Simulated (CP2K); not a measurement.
# One shape, several levels: C2H5N (ethanimine)

Aim: a comparison of 4 runs (Pade/SZV-MOLOPT-SR-GTH, B3LYP/6-31G*, PBE0/TZV2P-MOLOPT-PBE0-GTH, revPBE-D3(BJ)/TZV2P-MOLOPT-PBE-GTH) of C2H5N (ethanimine). 

The calculation is run with CP2K 2026.2.

## (1) The molecule

The species is C2H5N (8 atoms), meant as a singlet with charge 0. As SMILES, `[H]/N=C\C`. The shape is that of a PBE0-D4/def2-TZVP optimisation.

Bond lengths: C1–C2 1.493 Å, C2–N3 1.263 Å, C1–H4 1.094 Å, C1–H5 1.092 Å, C1–H6 1.094 Å, C2–H7 1.095 Å, N3–H8 1.023 Å. Angles: C1–C2–N3 127.9°, C1–C2–H7 115.5°, N3–C2–H7 116.6°, C2–C1–H4 110.3°, C2–C1–H5 111.6°, C2–C1–H6 110.3°, C2–N3–H8 110.6°, H4–C1–H5 109.0°, H4–C1–H6 106.6°, H5–C1–H6 108.9°.

## (2) A single-point energy at Pade/SZV-MOLOPT-SR-GTH (core potential) (run 1)

File calc.inp:

```
&GLOBAL
  PROJECT calc
  RUN_TYPE ENERGY
  PRINT_LEVEL MEDIUM
&END GLOBAL

&FORCE_EVAL
  METHOD QUICKSTEP
  &DFT
    BASIS_SET_FILE_NAME BASIS_MOLOPT
    POTENTIAL_FILE_NAME GTH_POTENTIALS
    CHARGE 0
    MULTIPLICITY 1
    &QS
      METHOD GPW
      EPS_DEFAULT 1.0E-10
    &END QS
    &MGRID
      CUTOFF 400
      REL_CUTOFF 50
      NGRIDS 4
    &END MGRID
    &POISSON
      PERIODIC NONE
      POISSON_SOLVER WAVELET
    &END POISSON
    &SCF
      SCF_GUESS ATOMIC
      EPS_SCF 1.0E-06
      MAX_SCF 150
      ADDED_MOS 3
      &DIAGONALIZATION
        ALGORITHM STANDARD
      &END DIAGONALIZATION
      &MIXING
        METHOD BROYDEN_MIXING
        ALPHA 0.2
        NBUFFER 4
      &END MIXING
    &END SCF
    &XC
      &XC_FUNCTIONAL PADE
      &END XC_FUNCTIONAL
    &END XC
    &PRINT
      &MOMENTS
        PERIODIC F
        REFERENCE COM
        MAX_MOMENT 1
      &END MOMENTS
      &MO ON
        ENERGIES T
        OCCUPATION_NUMBERS T
        NDIGITS 6
        &EACH
          QS_SCF 0
        &END EACH
        ADD_LAST NUMERIC
      &END MO
      &HIRSHFELD OFF
      &END HIRSHFELD
    &END PRINT
  &END DFT
  &SUBSYS
    &CELL
      ABC [angstrom] 13.3 13.3 13.3
      PERIODIC NONE
    &END CELL
    &COORD
      UNIT bohr
      C     -0.8904389     1.1185289    -0.5971535
      C      1.2530774    -0.3231432     0.5372491
      N      1.3186509    -2.6361679     1.1217414
      H     -0.3182299     1.9517091    -2.4012750
      H     -2.5365794    -0.0857936    -0.9074465
      H     -1.4299558     2.6887023     0.6357039
      H      2.9704605     0.7742208     0.9004545
      H     -0.3669848    -3.4878675     0.7107260
    &END COORD
    &TOPOLOGY
      &CENTER_COORDINATES
      &END CENTER_COORDINATES
    &END TOPOLOGY
    &KIND C
      BASIS_SET SZV-MOLOPT-SR-GTH-q4
      POTENTIAL GTH-PADE-q4
    &END KIND
    &KIND N
      BASIS_SET SZV-MOLOPT-SR-GTH-q5
      POTENTIAL GTH-PADE-q5
    &END KIND
    &KIND H
      BASIS_SET SZV-MOLOPT-SR-GTH-q1
      POTENTIAL GTH-PADE-q1
    &END KIND
  &END SUBSYS
&END FORCE_EVAL
```

Launch:

```console
$ OMP_NUM_THREADS=1 cp2k.psmp calc.inp > calc.out
```

Log:

```text
CP2K| version string:                                       CP2K version 2026.2
[...]
 GLOBAL| Method name                                                        CP2K
[...]
 GLOBAL| Run type                                                         ENERGY
[...]
 DFT| Spin restricted Kohn-Sham (RKS) calculation                            RKS
 DFT| Multiplicity                                                             1
[...]
 DFT| Charge                                                                   0
[...]
 FUNCTIONAL| PADE:
 QS| Method:                                                                 GPW
[...]
 QS| Density cutoff [a.u.]:                                                200.0
[...]
 QS| Relative density cutoff [a.u.]:                                        25.0
[...]
                             - Atoms:                                          8
[...]
                             - Spherical basis functions:                     17
[...]
 Number of electrons:                                                         18
[...]
     1 NoMix/Diag. 0.20E+00    2.5     1.39144707       -23.1074624902 -2.31E+01
[...]
    36 Broy./Diag. 0.20E+00    2.4     0.00000069       -24.1013780494  5.87E-07
  *** SCF run converged in    36 steps ***
[...]
  Overlap energy of the core charge distribution:               0.00000343435093
  Self energy of the core charge distribution:                -57.31790594374517
  Core Hamiltonian energy:                                     18.36822146582161
  Hartree energy:                                              22.54375059736353
  Exchange-correlation energy:                                 -7.69544760321963
  Total energy:                                               -24.10137804942873
[...]
                     Mulliken Population Analysis
 #  Atom  Element  Kind  Atomic population                           Net charge
       1     C        1          4.372305                             -0.372305
       2     C        1          3.983204                              0.016796
       3     N        2          5.420338                             -0.420338
       4     H        3          0.860001                              0.139999
       5     H        3          0.875578                              0.124422
       6     H        3          0.860008                              0.139992
       7     H        3          0.869124                              0.130876
       8     H        3          0.759441                              0.240559
 # Total charge                             18.000000                 -0.000000
[...]
  Dipole moment [Debye]
    X= -0.1738058E+01 Y=  0.1597846E+01 Z= -0.1023817E+01  Total=      2.5733555
 ENERGY| Total FORCE_EVAL ( QS ) energy [hartree]            -24.101378049428728
[...]
```

It took 90 s on 1 thread of Arm Neoverse V1, shared host; peak memory 2.1 GiB.

## (3) A single-point energy at B3LYP/6-31G(d) (spherical functions) (run 2)

File calc.inp:

```
&global
  project_name calc
  run_type ENERGY
  print_level MEDIUM
&end global

&force_eval
  method QUICKSTEP
  &dft
    basis_set_file_name ./6_31gs.basis
    potential_file_name POTENTIAL
    charge 0
    multiplicity 1
    &qs
      method GAPW
      eps_default 1.0E-10
    &end qs
    &mgrid
      cutoff 280
      rel_cutoff 50
      ngrids 4
    &end mgrid
    &poisson
      periodic NONE
      poisson_solver WAVELET
    &end poisson
    ! SCF settings
    &scf
      scf_guess ATOMIC
      eps_scf 1.0E-07
      max_scf 80
      added_mos 10
      &diagonalization
        algorithm STANDARD
      &end diagonalization
      &mixing
        method DIRECT_P_MIXING
        alpha 0.4
      &end mixing
    &end scf
    &xc
      &xc_functional
        &hyb_gga_xc_b3lyp
        &end hyb_gga_xc_b3lyp
      &end xc_functional
      &hf
        fraction 0.2
        &screening
          eps_schwarz 1.0E-10
          screen_on_initial_p F
        &end screening
        &interaction_potential
          potential_type COULOMB
        &end interaction_potential
        &memory
          max_memory 1050
        &end memory
      &end hf
    &end xc
    &print
      &moments
        periodic F
        reference COM
        max_moment 1
      &end moments
      &mo ON
        energies T
        occupation_numbers T
        ndigits 6
        &each
          qs_scf 0
        &end each
        add_last NUMERIC
      &end mo
      &lowdin ON
      &end lowdin
      &hirshfeld OFF
      &end hirshfeld
      &mo_molden ON
        ndigits 8
      &end mo_molden
    &end print
  &end dft
  &subsys
    ! box in angstrom
    &cell
      abc [angstrom] 13.3 13.3 13.3
      periodic NONE
    &end cell
    &coord
      C      6.064000     7.453350     6.672550
      C      7.198300     6.690450     7.272850
      N      7.233000     5.466450     7.582150
      H      6.366800     7.894250     5.717850
      H      5.192900     6.816050     6.508350
      H      5.778500     8.284250     7.324950
      H      8.107100     7.271150     7.465050
      H      6.341000     5.015750     7.364650
    &end coord
    &kind C
      basis_set 6-31Gs
      potential ALL
      lebedev_grid 194
      radial_grid 100
    &end kind
    &kind N
      basis_set 6-31Gs
      potential ALL
      lebedev_grid 194
      radial_grid 100
    &end kind
    &kind H
      basis_set 6-31Gs
      potential ALL
      lebedev_grid 194
      radial_grid 100
    &end kind
  &end subsys
&end force_eval
```

Launch:

```console
$ OMP_NUM_THREADS=1 cp2k.psmp -i calc.inp > calc.out 2>&1
```

Log:

```text
CP2K| version string:                                       CP2K version 2026.2
[...]
 GLOBAL| Method name                                                        CP2K
[...]
 GLOBAL| Run type                                                         ENERGY
[...]
 DFT| Spin restricted Kohn-Sham (RKS) calculation                            RKS
 DFT| Multiplicity                                                             1
[...]
 DFT| Charge                                                                   0
[...]
 FUNCTIONAL| HYB_GGA_XC_B3LYP:
[...]
 QS| Method:                                                                GAPW
[...]
 QS| Density cutoff [a.u.]:                                                140.0
[...]
 QS| Relative density cutoff [a.u.]:                                        25.0
[...]
                             - Atoms:                                          8
[...]
                             - Spherical basis functions:                     52
[...]
 Number of electrons:                                                         24
[...]
     1 P_Mix/Diag. 0.40E+00    4.2     0.55491361      -134.4339378635 -1.34E+02
[...]
    15 DIIS/Diag.  0.10E-06    2.7     0.00000004      -133.9478908753 -3.69E-13
  *** SCF run converged in    15 steps ***
[...]
  Overlap energy of the core charge distribution:               0.00000588340999
  Self energy of the core charge distribution:               -113.07743977563398
  Core Hamiltonian energy:                                    -19.40233816231443
  Hartree energy:                                              42.90745811937734
  Exchange-correlation energy:                                 -6.67254138135234
  Hartree-Fock Exchange energy:                                -3.74738157411584
[...]
                     Mulliken Population Analysis
 #  Atom  Element  Kind  Atomic population                           Net charge
       1     C        1          6.494053                             -0.494053
       2     C        1          5.932471                              0.067529
       3     N        2          7.477822                             -0.477822
       4     H        3          0.829962                              0.170038
       5     H        3          0.846233                              0.153767
       6     H        3          0.829975                              0.170025
       7     H        3          0.863545                              0.136455
       8     H        3          0.725940                              0.274060
 # Total charge                             24.000000                  0.000000
[...]
  Dipole moment [Debye]
    X= -0.1559117E+01 Y=  0.1602632E+01 Z= -0.9594150E+00  Total=      2.4330546
 ENERGY| Total FORCE_EVAL ( QS ) energy [hartree]           -133.947890875285822
[...]
```

Run time: 43 s. Hardware: 1 thread of Arm Neoverse V1, shared host; peak memory 0.97 GiB.

Run 3 isn't shown in full; the table further down has it.

## (4) A single-point energy at revPBE-D3(BJ)/TZV2P-MOLOPT-PBE-GTH (core potential) (run 4)

File molecule.xyz:

```xyz
8

C     -0.471200     0.591900    -0.316000
C      0.663100    -0.171000     0.284300
N      0.697800    -1.395000     0.593600
H     -0.168400     1.032800    -1.270700
H     -1.342300    -0.045400    -0.480200
H     -0.756700     1.422800     0.336400
H      1.571900     0.409700     0.476500
H     -0.194200    -1.845700     0.376100
```

File qs.inp:

```
&GLOBAL
   PROJECT_NAME qs
   RUN_TYPE ENERGY
   PRINT_LEVEL MEDIUM
&END

&FORCE_EVAL
   METHOD Quickstep
   &DFT
      BASIS_SET_FILE_NAME BASIS_MOLOPT_UZH
      POTENTIAL_FILE_NAME POTENTIAL_UZH
      CHARGE 0
      MULTIPLICITY 1
      &QS
         METHOD GPW
         EPS_DEFAULT 1.0E-10
      &END
      &MGRID
         CUTOFF 400
         REL_CUTOFF 50
         NGRIDS 4
      &END
      &POISSON
         PERIODIC NONE
         POISSON_SOLVER WAVELET
      &END
      &SCF
         SCF_GUESS ATOMIC
         EPS_SCF 1.0E-06
         MAX_SCF 80
         ADDED_MOS 10
         &DIAGONALIZATION
            ALGORITHM STANDARD
         &END
         &MIXING
            METHOD DIRECT_P_MIXING
            ALPHA 0.4
         &END
      &END
      &XC
         &XC_FUNCTIONAL
            &PBE
               PARAMETRIZATION REVPBE
            &END
         &END
         &VDW_POTENTIAL
            POTENTIAL_TYPE PAIR_POTENTIAL
            &PAIR_POTENTIAL
               TYPE DFTD3(BJ)
               PARAMETER_FILE_NAME dftd3.dat
               REFERENCE_FUNCTIONAL revPBE
               R_CUTOFF 15
            &END
         &END
      &END
      &PRINT
         &MOMENTS
            PERIODIC F
            REFERENCE COM
            MAX_MOMENT 1
         &END
         &MO ON
            ENERGIES T
            OCCUPATION_NUMBERS T
            NDIGITS 6
            &EACH
               QS_SCF 0
            &END
            ADD_LAST NUMERIC
         &END
         &HIRSHFELD OFF
         &END
      &END
   &END
   &SUBSYS
      &CELL
         ABC [angstrom] 13.3 13.3 13.3
         PERIODIC NONE
      &END
      &TOPOLOGY
         COORD_FILE_NAME molecule.xyz
         COORD_FILE_FORMAT XYZ
         &CENTER_COORDINATES
         &END
      &END
      &KIND C
         BASIS_SET TZV2P-MOLOPT-PBE-GTH-q4
         POTENTIAL GTH-PBE-q4
      &END
      &KIND N
         BASIS_SET TZV2P-MOLOPT-PBE-GTH-q5
         POTENTIAL GTH-PBE-q5
      &END
      &KIND H
         BASIS_SET TZV2P-MOLOPT-PBE-GTH-q1
         POTENTIAL GTH-PBE-q1
      &END
   &END
&END
```

Launch:

```console
$ OMP_NUM_THREADS=1 cp2k.psmp -i qs.inp > qs.out 2>&1
```

Log:

```text
CP2K| version string:                                       CP2K version 2026.2
[...]
 GLOBAL| Method name                                                        CP2K
[...]
 GLOBAL| Run type                                                         ENERGY
[...]
 DFT| Spin restricted Kohn-Sham (RKS) calculation                            RKS
 DFT| Multiplicity                                                             1
[...]
 DFT| Charge                                                                   0
[...]
 FUNCTIONAL| PBE:
[...]
 QS| Method:                                                                 GPW
[...]
 QS| Density cutoff [a.u.]:                                                200.0
[...]
 QS| Relative density cutoff [a.u.]:                                        25.0
[...]
                             - Atoms:                                          8
[...]
                             - Spherical basis functions:                    157
[...]
 Number of electrons:                                                         18
[...]
     1 P_Mix/Diag. 0.40E+00    4.2     0.85731562       -23.8807728106 -2.39E+01
[...]
    14 DIIS/Diag.  0.25E-06    3.8     0.00000052       -24.3313280271 -8.95E-12
  *** SCF run converged in    14 steps ***
[...]
  Overlap energy of the core charge distribution:               0.00000179912322
  Self energy of the core charge distribution:                -58.54246032186245
  Core Hamiltonian energy:                                     18.20730857301274
  Hartree energy:                                              23.86313434840752
  Exchange-correlation energy:                                 -7.84808579845997
  Dispersion energy:                                           -0.01122662735837
  Total energy:                                               -24.33132802713732
[...]
                     Mulliken Population Analysis
 #  Atom  Element  Kind  Atomic population                           Net charge
       1     C        1          3.881618                              0.118382
       2     C        1          3.568419                              0.431581
       3     N        2          5.393516                             -0.393516
       4     H        3          1.026952                             -0.026952
       5     H        3          1.048871                             -0.048871
       6     H        3          1.027106                             -0.027106
       7     H        3          1.046022                             -0.046022
       8     H        3          1.007496                             -0.007496
 # Total charge                             18.000000                 -0.000000
[...]
  Dipole moment [Debye]
    X= -0.1530808E+01 Y=  0.1719331E+01 Z= -0.9772667E+00  Total=      2.5009044
 ENERGY| Total FORCE_EVAL ( QS ) energy [hartree]            -24.331328027137321
[...]
```

It took 56 s on 1 thread of Arm Neoverse V1, shared host; peak memory 1.4 GiB.

## (5) Overview of the runs

```csv
run,level,core potential,scheme,energy (Eh),dipole moment (D),HOMO energy (eV),LUMO energy (eV),wall time
1,Pade/SZV-MOLOPT-SR-GTH (core potential),GTH-PADE,GPW,-24.101378,2.57,-4.08,0.32,90 s
2,B3LYP/6-31G* (spherical functions),none,GAPW,-133.947891,2.43,-6.98,0.24,43 s
3,PBE0/TZV2P-MOLOPT-PBE0-GTH (core potential),GTH-PBE0,GPW,-24.275272,2.61,-7.50,0.01,99 s
4,revPBE-D3(BJ)/TZV2P-MOLOPT-PBE-GTH (core potential),GTH-PBE,GPW,-24.331328,2.50,-5.94,-1.06,56 s
```

## (6) What came out

| quantity | value |
| --- | --- |
| run 4: total energy | -24.33133 Eh |
| run 4: dipole moment | 2.50 D |
| run 4: HOMO energy | -5.94 eV |
| run 4: LUMO energy | -1.06 eV |
| run 4: HOMO–LUMO gap | 4.88 eV |
| run 4: dispersion energy | -29.48 kJ/mol |

The dipole moment (its size) runs from 2.43 D (B3LYP/6-31G*) to 2.61 D (PBE0/TZV2P-MOLOPT-PBE0-GTH). The two ends differ in method and basis and core potential. The HOMO–LUMO gap runs from 4.40 eV (Pade/SZV-MOLOPT-SR-GTH) to 7.51 eV (PBE0/TZV2P-MOLOPT-PBE0-GTH). The two ends differ in method and basis. Totals of different functionals can't be ranked against each other. Some runs of one species differ in core potentials or relativity; totals across that change don't compare. In run 1 the basis is minimal, so the values are rough. All runs together took 4.8 min, the longest 99 s.
